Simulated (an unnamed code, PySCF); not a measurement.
Species: C3H5Cl (charge 0, singlet). 
Geometry from a B3LYP-D3(BJ)/def2-TZVP (unnamed code) optimisation:
SMILES: C=CCCl
```xyz
9

C     -2.1642    -0.0739    -0.5893
C     -1.0423    -0.6247    -0.1452
C      0.3064    -0.2573    -0.6484
Cl     1.3317     0.4369     0.6866
H     -2.1537     0.7014    -1.3467
H     -3.1319    -0.3786    -0.2132
H     -1.0721    -1.3903     0.6228
H      0.2594     0.4987    -1.4278
H      0.8592    -1.1222    -1.0096
```


Quantity: enthalpy of formation at 298 K (from the atomisation energy, B3LYP-D3(BJ)/def2-TZVP harmonic zero-point and thermal terms from PySCF, and the atoms' enthalpies of formation in the G2/97 table; no spin-orbit terms, and no core term in the frozen-core levels), in kcal/mol. Valence correlation only, unless marked. Open shells are spin-unrestricted. No spin-orbit coupling. No relativistic terms. The coupled-cluster limit lacks core correlation, which all-electron functionals hold. Basis-set limits of correlation are two-point, X^-3; Hartree-Fock from the larger set.

```json
[
 {"level": "HF/6-31G*", "program": "unnamed code", "enthalpy of formation at 298 K (kcal/mol)": "217.2"}
]
```

**Question.** Predict the CCSD(T)/CBS(cc-pV(T+d)Z,cc-pV(Q+d)Z) result (unnamed code).

**Answer.** 1.2 kcal/mol
